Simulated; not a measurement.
Input (RPA@PBE/cc-pV(T+d)Z):
A basis named .json is the Basis Set Exchange file of that set.

Input:
```yaml
crystal:
  periodic: [false, false, false]
  atoms:
    - {symbol: S, position_ang: [-0.00000000, -0.00000000, -0.07935692]}
    - {symbol: H, position_ang: [0.00000000, 0.00000000, 1.26971067]}
basis:
  gaussian:
    orbitals: cc-pV_T+d_Z.json
hamiltonian:
  xc: pbe
total_charge: -1
magnetization: {spin_polarized: false}
correlation: {method: rpa, electrons: outside_noble_gas}
```

End of the output:

```
integrals: 0.01 GiB planned
302 factors; integrals over basis functions are off by at most 1.3e-3 eV
mean field: 0.10 GiB planned
mean field evaluation 1: about -10847.4819 eV, gradient 1.5e1 eV
mean field evaluation 2: about -10847.4702 eV, gradient 1.5e1 eV
mean field evaluation 4: about -10847.9521 eV, gradient 1.6e0 eV
mean field evaluation 8: about -10847.9591 eV, gradient 1.8e-2 eV
mean field evaluation 16: about -10847.9591 eV, gradient 8.3e-6 eV
mean field -10847.95911138 eV, -398.6551443324 hartree, gradient 8.3e-6 eV, S^2 0.000000; 0 other end points of the search recorded, 0 dependent functions left out
5 core orbitals not correlated
reference -10833.58382158 eV, -398.1268621763 hartree; 4, 4 occupied and 44, 44 virtual orbitals, 302 factors
Total energy: -10842.49990889 eV, -398.4545223414 hartree
```

Whether it binds its extra electron was not tested at this geometry.
